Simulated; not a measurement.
Input:

```yaml
crystal:
  periodic: [false, false, false]
  atoms:
    - { symbol: Si, position_ang: [0.023335, 0.016765, 0.075575] }
    - { symbol: H, position_ang: [-0.058246, 0.582943, 1.716786] }
    - { symbol: H, position_ang: [1.442237, -0.202874, -0.263682] }
    - { symbol: H, position_ang: [-0.539929, 1.064485, -0.796245] }
    - { symbol: O, position_ang: [-0.817475, -1.368522, -0.110393] }
    - { symbol: Si, position_ang: [-1.681393, -2.662911, 0.390275] }
    - { symbol: H, position_ang: [-0.963439, -3.369791, 1.466704] }
    - { symbol: H, position_ang: [-2.995311, -2.230592, 0.899417] }
    - { symbol: H, position_ang: [-1.875881, -3.57629, -0.746615] }
    - { symbol: H, position_ang: [-0.095298, 0.911486, 2.642977] }
magnetization:
  spin_polarized: true
  initial_magnetization: 1
basis:
  gaussian: { orbitals: "6-31G*" }
hamiltonian:
  xc: hf
md:
  timestep: 0.5
  n_steps: 200
  ensemble: nve
  temperature: 100.0
  initial_velocities: maxwell_boltzmann
  seed: 9774
```

Run as:

```bash
$ dft run input.yaml --threads 1 --pin off --max-ram 2048MiB --backend cpu --events-out ev --progress --plain --runs-dir out
```

Hardware: 1 thread of Arm Neoverse V2, on a shared host.

Roughly how long does this run take, and how much memory?

3.2 min, with a peak of 0.14 GiB, for 201 ionic steps.
